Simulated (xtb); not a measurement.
C2H3O, charge -2, doublet, geometry from GFN2-xTB of the parent state (a state made from the parent by changing its charge; the spin is typed, not shown lowest). The highest occupied level lies at +11.2 eV: this dianion isn't bound as a free molecule, and only the minimal basis keeps the extra electrons on it, so its energy and charges don't describe a real gas-phase species.

Input for xtb:
```
$ xtb mol.xyz --gfn 2 --chrg -2 --uhf 1 --json

# file mol.xyz
6

O      1.20222232     0.35798886     0.02041500
C     -0.02392463     0.67055660    -0.01272229
C     -0.96955705    -0.66523219    -0.00962122
H     -0.42231874    -1.62047315     0.01999328
H     -1.63707983    -0.62162665     0.85936536
H     -1.59748991    -0.65375760    -0.90861757
```

Q: What does this run give for the partial charges in atom order, total energy?

A: 
| Item | Value |
|---|---|
| partial charges in atom order | O1 -0.92, C2 -0.48, C3 -0.03, H4 -0.18, H5 -0.20, H6 -0.20 |
| total energy | -9.726979 Ha |
